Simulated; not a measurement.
C3H8OS (`COCCS`), relaxed with RKS PBE0-D4/def2-TZVP from a PBE-D4/def2-SVP geometry. The force threshold is 0.005 eV/Å; the program also tests the step.

The species carries charge 0 and has multiplicity 1.

Start:

```xyz
13

C     0.167    1.728   -0.878
O    -0.584    1.279    0.226
C    -0.110    0.083    0.811
C    -0.526   -1.173    0.037
S    -0.055   -2.726    0.887
H     1.242    1.885   -0.617
H     0.128    1.036   -1.753
H    -0.261    2.700   -1.194
H     1.004    0.104    0.922
H    -0.541    0.033    1.832
H    -0.125   -1.179   -0.997
H    -1.631   -1.209   -0.041
H     1.293   -2.561    0.766
```

Task: By how much does the energy fall, and how many steps does the optimiser take? (Estimate.)

Result: the program gave: 1.36 kcal/mol, in 8 steps, 1 of them rejected.

Task: Which bonds change most? (An estimate is asked.)

Result: Computed: C4–S5 from 1.832 to 1.808 Å; S5–H13 from 1.364 to 1.343 Å; C1–H7 from 1.117 to 1.097 Å; C1–H6 from 1.118 to 1.099 Å.

Task: Give the relaxed structure. (Best estimate.)

Result: Computed: 
```xyz
13

C     0.171    1.703   -0.875
O    -0.586    1.270    0.224
C    -0.117    0.082    0.809
C    -0.525   -1.159    0.033
S    -0.033   -2.685    0.867
H     1.230    1.823   -0.605
H     0.106    1.019   -1.729
H    -0.225    2.672   -1.179
H     0.978    0.113    0.916
H    -0.545    0.034    1.813
H    -0.132   -1.154   -0.984
H    -1.614   -1.205   -0.035
H     1.293   -2.514    0.747
```

Wall time of a run on this molecule (13 atoms): PBE0-D4/def2-TZVP relaxation, 28 s. It ran on 4 threads of Intel Xeon at 2.6 GHz. The host was shared with other jobs. The program was a development build.
